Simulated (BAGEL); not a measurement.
# B3LYP/6-31G(d) (density fitting with qzvpp-jkfit, spherical functions) run of C3H4F2 (SMILES C/C(F)=C\F)

What is the energy change on altering one bond length of C3H4F2 at B3LYP/6-31G* (density fitting with qzvpp-jkfit, spherical functions)? 

The calculation is run with BAGEL 1.2.2.

**1. The structure to begin with**

The species is C3H4F2 (9 atoms), meant as a singlet with charge 0. As SMILES, `C/C(F)=C\F`. The shape is that of a GFN2-xTB optimisation.

Bond lengths: C1–C2 1.490 Å, C2–F3 1.350 Å, C2–C4 1.325 Å, C4–F5 1.342 Å, C1–H6 1.089 Å, C1–H7 1.086 Å, C1–H8 1.088 Å, C4–H9 1.078 Å. Some angles: C1–C2–F3 115.2°, C1–C2–C4 127.6°, F3–C2–C4 117.2°, C2–C4–F5 120.6°, C2–C1–H6 110.4°, C2–C1–H7 109.4°, C2–C1–H8 110.4°, C2–C4–H9 125.7°, F5–C4–H9 113.8°, H6–C1–H7 109.3°.

**2. The energy at B3LYP/6-31G(d) (density fitting with qzvpp-jkfit, spherical functions)**

Input file input.json:

```json
{ "bagel" : [

{
  "title" : "molecule",
  "basis" : "6-31gs.json",
  "df_basis" : "qzvpp-jkfit",
  "angstrom" : true,
  "geometry" : [
    { "atom" : "C", "xyz" : [      -0.061960,      -0.863120,      -0.765330 ] },
    { "atom" : "C", "xyz" : [       0.387920,       0.017080,       0.350140 ] },
    { "atom" : "F", "xyz" : [       1.507520,      -0.387770,       0.986750 ] },
    { "atom" : "C", "xyz" : [      -0.180700,       1.134260,       0.777980 ] },
    { "atom" : "F", "xyz" : [      -1.295560,       1.600020,       0.193990 ] },
    { "atom" : "H", "xyz" : [      -1.068130,      -1.232650,      -0.574760 ] },
    { "atom" : "H", "xyz" : [       0.617450,      -1.705420,      -0.857910 ] },
    { "atom" : "H", "xyz" : [      -0.078520,      -0.309430,      -1.702290 ] },
    { "atom" : "H", "xyz" : [       0.171970,       1.747040,       1.591430 ] }
  ]
},

{
  "title" : "ks",
  "xc_func" : "b3lyp"
},

{
  "title" : "print",
  "file" : "orbitals.molden",
  "orbitals" : true
}

]}
```

The basis set 6-31G* is read from a file made from the Basis Set Exchange's data (not shown).

Started as:

```bash
BAGEL_NUM_THREADS=1 BAGEL input.json > input.out
```

Standard output:

```text
* using 1 threads per process

  ===============================================================
  ===============================================================

  *** Geometry ***

  { "atom" : "C", "xyz" : [     -0.117087,     -1.631060,     -1.446264 ] },
  { "atom" : "C", "xyz" : [      0.733063,      0.032277,      0.661669 ] },
  { "atom" : "F", "xyz" : [      2.848800,     -0.732779,      1.864687 ] },
  { "atom" : "C", "xyz" : [     -0.341474,      2.143441,      1.470169 ] },
  { "atom" : "F", "xyz" : [     -2.448254,      3.023600,      0.366588 ] },
  { "atom" : "H", "xyz" : [     -2.018473,     -2.329371,     -1.086139 ] },
  { "atom" : "H", "xyz" : [      1.166811,     -3.222777,     -1.621215 ] },
  { "atom" : "H", "xyz" : [     -0.148381,     -0.584738,     -3.216862 ] },
  { "atom" : "H", "xyz" : [      0.324976,      3.301427,      3.007367 ] },

  Number of auxiliary basis functions:      451

  Since a DF basis is specified, we compute 2- and 3-index integrals:
    o Being stored without compression. Storage requirement is 0.022 GB

  Number of basis functions:       78
  Number of electrons      :       40

    * METHOD: MOLECULE                             0.18

  *** Kohn-Sham DFT ***

    * Removing 16919 points whose weight is below 1.00e-10
    * Grid points: 117235

  === Nuclear Repulsion ===
   172.5128260046

       - DIIS with orbital gradients will be used.

  === KS iteration (b3lyp / 6-31gs.json) ===
      0       -277.38595463          0.14466558           0.32
      1       -203.25165569          0.19684660           0.30
      2       -236.89436902          0.17716338           0.30
      3       -304.96064165          0.12611106           0.30
      4       -315.42372044          0.04703736           0.31
      5       -315.05449274          0.05595610           0.30
      6       -316.24774689          0.01596991           0.30
      7       -316.32300153          0.00900818           0.30
      8       -316.33964545          0.00665010           0.30
      9       -316.35678685          0.00277570           0.30
     10       -316.36020289          0.00022438           0.30
     11       -316.36022472          0.00006456           0.31
     12       -316.36022604          0.00003293           0.30
     13       -316.36022639          0.00001082           0.29
     14       -316.36022644          0.00000175           0.29
     15       -316.36022644          0.00000040           0.30
     16       -316.36022644          0.00000038           0.30
     17       -316.36022644          0.00000006           0.30
     18       -316.36022644          0.00000004           0.31
     19       -316.36022644          0.00000002           0.31
     20       -316.36022644          0.00000000           0.32
    * SCF iteration converged.

    * Permanent dipole moment:
           (    0.029514,     0.184325,     0.176335) a.u.

    * METHOD: KS                                   6.88

    * METHOD: PRINT                                0.01

  ===============================================================
```

Run time: 7.5 s. Hardware: 1 thread of Arm Neoverse V2, shared host; peak memory 0.43 GiB.

**3. The distorted shape**

Input file dft.json:

```json
{ "bagel": [

{
  "title": "molecule",
  "basis": "6-31gs.json",
  "df_basis": "qzvpp-jkfit",
  "angstrom": "true",
  "geometry": [
    { "atom": "C", "xyz": [       0.441092,      -0.678367,      -0.860609 ] },
    { "atom": "C", "xyz": [       0.890972,       0.201833,       0.254861 ] },
    { "atom": "F", "xyz": [       2.010572,      -0.203017,       0.891471 ] },
    { "atom": "C", "xyz": [       0.322352,       1.319013,       0.682701 ] },
    { "atom": "F", "xyz": [      -0.792508,       1.784773,       0.098711 ] },
    { "atom": "H", "xyz": [      -1.068130,      -1.232650,      -0.574760 ] },
    { "atom": "H", "xyz": [       1.120502,      -1.520667,      -0.953189 ] },
    { "atom": "H", "xyz": [       0.424532,      -0.124677,      -1.797569 ] },
    { "atom": "H", "xyz": [       0.675022,       1.931793,       1.496151 ] }
  ]
},

{ "title": "ks", "xc_func": "b3lyp" },

{ "title": "print", "file": "orbitals.molden", "orbitals": "true" }

]}
```

The basis set 6-31G* is read from a file made from the Basis Set Exchange's data (not shown).

Started as:

```bash
BAGEL_NUM_THREADS=1 BAGEL dft.json > dft.out
```

Standard output:

```text
* using 1 threads per process

  ===============================================================
  ===============================================================

  *** Geometry ***

  { "atom" : "C", "xyz" : [      0.833543,     -1.281928,     -1.626315 ] },
  { "atom" : "C", "xyz" : [      1.683693,      0.381409,      0.481617 ] },
  { "atom" : "F", "xyz" : [      3.799430,     -0.383647,      1.684636 ] },
  { "atom" : "C", "xyz" : [      0.609157,      2.492573,      1.290118 ] },
  { "atom" : "F", "xyz" : [     -1.497623,      3.372732,      0.186537 ] },
  { "atom" : "H", "xyz" : [     -2.018473,     -2.329371,     -1.086139 ] },
  { "atom" : "H", "xyz" : [      2.117442,     -2.873644,     -1.801266 ] },
  { "atom" : "H", "xyz" : [      0.802249,     -0.235605,     -3.396913 ] },
  { "atom" : "H", "xyz" : [      1.275607,      3.650560,      2.827316 ] },

  Number of auxiliary basis functions:      451

  Since a DF basis is specified, we compute 2- and 3-index integrals:
    o Being stored without compression. Storage requirement is 0.022 GB

  Number of basis functions:       78
  Number of electrons      :       40

    * METHOD: MOLECULE                             0.18

  *** Kohn-Sham DFT ***

    * Removing 16293 points whose weight is below 1.00e-10
    * Grid points: 117861

  === Nuclear Repulsion ===
   170.7802847054

       - DIIS with orbital gradients will be used.

  === KS iteration (b3lyp / 6-31gs.json) ===
      0       -277.86119851          0.14355382           0.34
      1       -205.35417999          0.18160314           0.32
      2       -277.89886381          0.16411962           0.32
      3       -302.31024670          0.10303157           0.32
      4       -314.96367684          0.05247020           0.32
      5       -316.01026140          0.02600984           0.32
      6       -316.23994187          0.01104683           0.32
      7       -316.28331079          0.00355582           0.32
      8       -316.28828662          0.00093465           0.32
      9       -316.28845358          0.00074962           0.32
     10       -316.28869582          0.00010905           0.32
     11       -316.28870005          0.00001685           0.32
     12       -316.28870017          0.00000535           0.32
     13       -316.28870017          0.00000509           0.32
     14       -316.28870018          0.00000046           0.32
     15       -316.28870018          0.00000036           0.32
     16       -316.28870018          0.00000006           0.32
     17       -316.28870018          0.00000004           0.33
     18       -316.28870018          0.00000001           0.32
    * SCF iteration converged.

    * Permanent dipole moment:
           (   -0.137819,     0.030470,     0.140807) a.u.

    * METHOD: KS                                   6.71

    * METHOD: PRINT                                0.01

  ===============================================================
```

It took 7.2 s on 1 thread of Arm Neoverse V2, shared host; peak memory 0.43 GiB.

**4. Results**

At B3LYP/6-31G* (density fitting with qzvpp-jkfit, spherical functions):

| quantity | value |
| --- | --- |
| first shape: total energy | -316.36023 Eh |
| first shape: dipole moment | 0.65 D |
| first shape: HOMO energy | -6.43 eV |
| first shape: LUMO energy | 0.78 eV |
| first shape: HOMO–LUMO gap | 7.21 eV |
| distorted shape: total energy | -316.28870 Eh |
| distorted shape: dipole moment | 0.51 D |
| distorted shape: HOMO energy | -6.50 eV |
| distorted shape: LUMO energy | -0.81 eV |
| distorted shape: HOMO–LUMO gap | 5.69 eV |
| energy change with the C1–H6 bond stretched from 1.089 to 1.633 Å | 1.946 eV |

**Reading.** With the C1–H6 bond stretched from 1.089 to 1.633 Å the energy rises by 1.95 eV (188 kJ/mol). The first shape isn't relaxed at this level, so the change isn't measured from a minimum.
